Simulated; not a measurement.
How the smallest direct gap on the k points sampled of CsGaSe3 (P2₁/c, No. 14) moves with the method

No measured value is used here.

```json
[
 {"level (code)": "LDA", "value (eV)": "1.63"},
 {"level (code)": "PBEsol", "value (eV)": "1.74"},
 {"level (code)": "r²SCAN", "value (eV)": "2.21"},
 {"level (code)": "HSE06", "value (eV)": "2.84"},
 {"level (code)": "PBE0", "value (eV)": "3.54"}
]
```

At these levels the smallest gap is indirect and lower: LDA 1.55, PBEsol 1.65, r²SCAN 2.11 eV. Computed values are for a static lattice. Spin–orbit coupling is included only where a level's name says +SOC; with heavier elements it mostly lowers gaps and can invert bands.  Values are at a fixed cell, not relaxed at this level and not confirmed as the measured one. Cutoffs and k meshes differ between the levels. The program's density-functional and Hartree–Fock values are scalar-relativistic unless marked +SOC, with PAW data made under PBE.

The program is a code for electronic structure.
